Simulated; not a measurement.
Write a Python script for the program, Python API that makes harmonic frequencies at the relaxed geometry of C₅H₄, SMILES C#CC1=CC1. Level of theory (for the species named): Hartree-Fock, cc-pVDZ basis, multiplicity 1.

`freq_c5h4.py`:
```python
# -*- coding: utf-8 -*-
"""Harmonic frequencies of C5H4 at its relaxed geometry."""

import itertools
import warnings

import dft as az
from ase.data import atomic_numbers, covalent_radii
import numpy as np
from rdkit import Chem
from rdkit.Chem import AllChem

BASIS_SET = "cc-pVDZ"
FUNCTIONAL = "hf"


def main():
    warnings.simplefilter("ignore", az.DeckWarning)

    # start geometry from RDKit
    rd = Chem.AddHs(Chem.MolFromSmiles("C#CC1=CC1"))
    AllChem.EmbedMolecule(rd, randomSeed=870)
    AllChem.UFFOptimizeMolecule(rd)
    system = az.Crystal.molecule()
    for atom, xyz in zip(rd.GetAtoms(), rd.GetConformer().GetPositions()):
        system = system.atom(atom.GetSymbol(), xyz.round(5).tolist())

    setup = (
        system.calculation()
        .basis(gaussian=BASIS_SET)
        .functional(FUNCTIONAL)
        .scf(lower_state_search="off")
    )
    symbols = [site.symbol for site in system.cartesian_sites]
    start = np.array([site.position_ang for site in system.cartesian_sites], dtype=float)
    data = setup.relax(force_tolerance=0.003, max_steps=100).run(threads=1, backend="cpu").report
    end = np.array(data["positions_ang"])

    # pairs closer than 1.2 times the sum of covalent radii, before or after
    radius = [covalent_radii[atomic_numbers[s]] for s in symbols]
    span = lambda where, i, j: np.linalg.norm(where[i] - where[j])
    bonded = [(i, j) for i, j in itertools.combinations(range(len(symbols)), 2) if min(span(start, i, j), span(end, i, j)) < 1.2 * (radius[i] + radius[j])]
    print("pair        before    after (A)")
    for i, j in bonded:
        print(f"{symbols[i]}{i}-{symbols[j]}{j}".ljust(10), f"{span(start, i, j):8.4f} {span(end, i, j):8.4f}")

    # frequencies need a stationary point, so they are taken at the relaxed geometry
    minimum = az.Crystal.molecule()
    for symbol, place in zip(symbols, end):
        minimum = minimum.atom(symbol, place.tolist())
    vibrating = (
        minimum.calculation()
        .basis(gaussian=BASIS_SET)
        .functional(FUNCTIONAL)
        .scf(lower_state_search="off")
        .phonons(temperatures=(298.15, 498.15, 100))
    )
    vib = vibrating.run(threads=1, backend="cpu").report["vibrations"]
    sums = vib["harmonic_sums"]
    modes = [m["omega_inv_cm"] for m in sums["modes_at_gamma"] if m["rigid_motion"] == "no"]
    print("frequencies (1/cm):", " ".join(f"{w:.0f}" for w in modes))
    print("imaginary modes:", sum(w < 0 for w in modes), " zero-point energy:", round(sums["zero_point_energy_ev"], 4), "eV")
    print("T (K)   F_vib (eV)   S_vib (meV/K)   C_vib (meV/K)")
    for row in zip(sums["temperatures_k"], sums["vibrational_free_energy_ev"], vib["entropy_ev_per_k"], vib["heat_capacity_ev_per_k"]):
        print(f"{row[0]:6.1f} {row[1]:11.4f} {1000 * row[2]:13.4f} {1000 * row[3]:15.4f}")


if __name__ == "__main__":
    main()
```

```console
$ python freq_c5h4.py
pair        before    after (A)
C0-C1        1.2052   1.1939
C0-H5        1.0583   1.0636
C1-C2        1.4347   1.4142
C2-C3        1.4461   1.2855
C2-C4        1.3957   1.5018
C3-C4        1.3960   1.4976
C3-H6        1.0813   1.0751
C4-H7        1.1094   1.0896
C4-H8        1.1094   1.0896
frequencies (1/cm): 214 227 528 558 699 784 803 866 1016 1086 1122 1174 1175 1262 1621 1967 2407 3197 3270 3452 3636
imaginary modes: 0  zero-point energy: 1.9257 eV
T (K)   F_vib (eV)   S_vib (meV/K)   C_vib (meV/K)
 298.1      1.8969        0.2718          0.4433
 398.1      1.8621        0.4271          0.6349
 498.1      1.8113        0.5872          0.7943
```

Notes:
- These settings explore the input space; basis and method may be short of convergence.
- The frequencies are harmonic and unscaled, in a modest basis.
- The whole script took 63 s on 1 thread of Arm Neoverse V1 (shared host), peak memory 0.28 GiB.
